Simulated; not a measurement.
# ClNO: vertical energies of changing the electron count from a Python script

Aim: vertical energies of changing the electron count, for ClNO, run from a script. SMILES: O=NCl.

Computed with an electronic-structure code, driven from Python. Level of theory: r2SCAN0/aug-cc-pVDZ.

## 1. The system

Bond lengths: O1–N2 1.235 Å, N2–Cl3 1.728 Å. Angles: O1–N2–Cl3 111.0°.

Input file clno.xyz:

```xyz
3

O    -1.11480   -0.32730    0.00000
N    -0.22550    0.52970    0.00000
Cl    1.34030   -0.20240    0.00000
```

## 2. The code

The input, ip.py:

```python
import dft


def single_point(molecule, charge=0, unpaired=0):
    calc = molecule.calculation().basis(gaussian="aug-cc-pVDZ").functional("r2scan0")
    if charge:
        calc = calc.charge(charge)
    if unpaired:
        calc = calc.spin("collinear", total=unpaired)
    report = calc.run().report
    if report["published_state_doubts"]:
        print("  doubts:", report["published_state_doubts"])
    return report["free_energy_ev"]


def main() -> None:
    mol = dft.Crystal.molecule_from_extxyz("clno.xyz")

    parent = single_point(mol, 0, 0)
    cation = single_point(mol, 1, 1)
    print(f"E(N)   = {parent:.5f} eV")
    print(f"E(N-1) = {cation:.5f} eV  (1 unpaired)")
    print(f"vertical ionisation energy {cation - parent:.3f} eV")
    anion = single_point(mol, -1, 1)
    print(f"E(N+1) = {anion:.5f} eV  (1 unpaired)")
    print(f"vertical electron affinity {parent - anion:.3f} eV" + ("" if anion < parent else " (unbound in this basis)"))
    print(f"fundamental gap IP - EA = {cation + anion - 2 * parent:.3f} eV")


if __name__ == "__main__":
    main()
```

## 3. The calls as engine input

The package turns the script's settings into the engine's input (first run):

```yaml
crystal:
  periodic: [false, false, false]
  atoms:
    - { symbol: O, position_ang: [-1.1148, -0.3273, 0.0] }
    - { symbol: "N", position_ang: [-0.2255, 0.5297, 0.0] }
    - { symbol: Cl, position_ang: [1.3403, -0.2024, 0.0] }
basis:
  gaussian:
    orbitals: aug-cc-pVDZ
hamiltonian:
  xc: r2scan0
```

## 4. Running it

On the command line:

```console
python ip.py
```

The log of the run:

```text
E(N)   = -16053.99110 eV
E(N-1) = -16042.51966 eV  (1 unpaired)
vertical ionisation energy 11.471 eV
E(N+1) = -16055.54845 eV  (1 unpaired)
vertical electron affinity 1.557 eV
fundamental gap IP - EA = 9.914 eV
```

Run time: 15 s. Hardware: 1 thread of AMD EPYC 7R43 (Zen 3), shared host; peak memory 0.25 GiB.

## 5. What changed from run to run

The engine's inputs for the other runs:

Run 2, against run 1:

```diff
@@ -11,0 +12,4 @@
+magnetization:
+  spin_polarized: true
+  initial_magnetization: 1.0
+total_charge: 1.0
```

Run 3, against run 1:

```diff
@@ -11,0 +12,4 @@
+magnetization:
+  spin_polarized: true
+  initial_magnetization: 1.0
+total_charge: -1.0
```

## 6. The engine's runs

One row for each of the 3 runs:

| run | system | unpaired or total moment | energy (eV) | <S²> | SCF cycles | CPU time (s) |
| --- | --- | --- | --- | --- | --- | --- |
| 1 | ClNO | not set | -16053.9911 | 0.00 | 16 | 2.1 |
| 2 | ClNO, charge +1 | 1 | -16042.5197 | 0.78 | 42 | 7.5 |
| 3 | ClNO, charge -1 | 1 | -16055.5484 | 0.76 | 22 | 5 |

Totals carry meaning only in balanced differences at one level of theory.

## 7. Outcome

```
                  quantity      value
vertical ionisation energy  11.471 eV
vertical electron affinity   1.557 eV
             runs compared          3
```

The ionisation energy is a difference of two total energies at the neutral geometry. The anion lies below the neutral molecule at this geometry. At this unrelaxed geometry removing an electron costs 11.47 eV and adding one releases 1.56 eV. The geometry is a force-field or estimated start, not a minimum of this method, and the basis set is short of its limit. All parts are taken at fixed geometry, without zero-point energy. At an unrelaxed start these energies can be a whole eV from those at the minimum, and a small affinity can change sign.
